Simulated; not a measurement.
System: hydrogen cyanide, CHN (charge 0, singlet). SMILES: N#C
Structure (B3LYP-D3(BJ)/def2-TZVP minimum search):
```xyz
3

C      0.0000     0.0000    -0.4969
N      0.0000     0.0000     0.6493
H      0.0000     0.0000    -1.5636
```
Charge 0, spin multiplicity 1.

Wanted: enthalpy of formation at 298 K, in kcal/mol. Terms: non-relativistic; no dispersion term unless named; six Cartesian d functions in 6-31G* and its kin unless marked 5d; no spin-orbit coupling; open shells spin-unrestricted. First-principles rows: single points at B3LYP-D3(BJ) geometries, with unscaled harmonic terms from B3LYP/6-31G* at its own minima, enthalpies of formation by atomisation with measured atoms.

```json
[
 {"species": "C#N (CHN)", "coefficient": "+1", "E at B3LYP/6-31G*, Eh": "-93.42233", "E at wB97M-V/def2-TZVPD, Eh": "-93.43265", "H(298 K) - E, kcal/mol": "12.52"},
 {"species": "C atom", "coefficient": "-1", "E at B3LYP/6-31G*, Eh": "-37.84628", "E at wB97M-V/def2-TZVPD, Eh": "-37.84643", "H(298 K) - E, kcal/mol": "-"},
 {"species": "H atom", "coefficient": "-1", "E at B3LYP/6-31G*, Eh": "-0.50027", "E at wB97M-V/def2-TZVPD, Eh": "-0.49411", "H(298 K) - E, kcal/mol": "-"},
 {"species": "N atom", "coefficient": "-1", "E at B3LYP/6-31G*, Eh": "-54.58449", "E at wB97M-V/def2-TZVPD, Eh": "-54.59266", "H(298 K) - E, kcal/mol": "-"}
]
```

The atoms take no thermal term, since their enthalpies of formation at 0 K are used: the result is the sum of coefficient times E, plus the molecule's thermal term, plus number times (enthalpy of formation minus H(298) - H(0)) over the atoms. Measured values of the atoms (G2/97 table in ASE), kcal/mol:

| atom | number | enthalpy of formation of the gas at 0 K | H(298) - H(0) of the element's standard state |
|---|---|---|---|
| C | 1 | 169.98 | 0.25 |
| H | 1 | 51.63 | 1.01 |
| N | 1 | 112.53 | 1.04 |

Measured values: Active Thermochemical Tables 1.112 (ions: stationary electron), as tabulated in the package chemicals; they hold spin-orbit and core effects, anharmonicity.  Value to compare with, the measured value: 30.9 kcal/mol. 1 Eh = 627.5095 kcal/mol.

Task: Compute it at each level from the table, and compare with the measured value.

Result: 
- B3LYP/6-31G*: the sum of coefficient times E is -0.49129 Eh, or -308.29 kcal/mol; the thermal terms add 12.52; the atoms' measured terms add 331.84. Result: 36.1 kcal/mol. Its error against the measured value is 5.2 kcal/mol.
- wB97M-V/def2-TZVPD: the sum of coefficient times E is -0.49945 Eh, or -313.41 kcal/mol; the thermal terms add 12.52; the atoms' measured terms add 331.84. Result: 31.0 kcal/mol. Its error against the measured value is 0.1 kcal/mol.
